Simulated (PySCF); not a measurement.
An unknown shows these calculated signals:

1H NMR (600 MHz, computed): δ 6.53 (ddd, J = 17.7, 11.5, 10.7 Hz, 1H), 6.35 (m, 1H), 5.97 (dq, J = 15.4, 7.6 Hz, 1H), 5.36 (dq, J = 17.7, 1.2 Hz, 1H), 5.24 (d of quint, J = 11.5, 1.2 Hz, 1H), 1.95 (ddt, J = 7.6, 2.1, 1.3 Hz, 3H).

13C{1H} NMR (computed): δ 145.7 (CH), 140.3 (CH), 139.2 (CH), 121.4 (CH2), 22.5 (CH3).

Theory: NMR shieldings at PBE0/pcSseg-1/GIAO, GFN2-xTB geometry, J: B3LYP/pcJ-1 (without the spin–dipole term), in PySCF (one computed conformer, no relativistic terms, no solvent model, equivalent nuclei averaged).

Scale: 1H and 13C vs TMS (reference shieldings calculated alike).

Which of these does the molecule contain: a CH3CH2 unit, a non-aromatic C=C double bond, a vinyl group CH=CH2, a (CH3)2CH unit, an N-methyl group?

## Answers


- A CH3CH2 unit: no.
- A non-aromatic C=C double bond: yes.
- A vinyl group CH=CH2: yes (δC 121.4, 145.7; δH 5.24 (d of quint), 5.36 (dq), 6.53 (ddd)).
- A (CH3)2CH unit: no.
- An N-methyl group: no.

The data belong to SMILES C=C/C=C/C, C5H8; they needn't prove each group on their own.

Carbon signals by region: 4 in the sp2 and nitrile region (100–160 ppm), 1 below 50 ppm.

Splittings below 1 Hz are ignored in the labels, and close J values are merged. Unscaled 3J(H,H) at this level run about 10 % above measured values. Shifts are as computed. Against solution values, carbons near 30 ppm lie about +3 ppm off and those near 130 ppm about +5 ppm. Of 1211 compounds with measured shifts, 218 miss one by over three times the rms of a fit or turn the order of signals round; such compounds aren't used in these exercises.

Wall time of the runs with 13 atoms in the input: PBE0/pcSseg-1 NMR shielding, 10 s; B3LYP/pcJ-1 indirect spin-spin coupling, 22 s. They ran on one thread (processor not recorded). The times give a sense of scale, and aren't a controlled comparison.
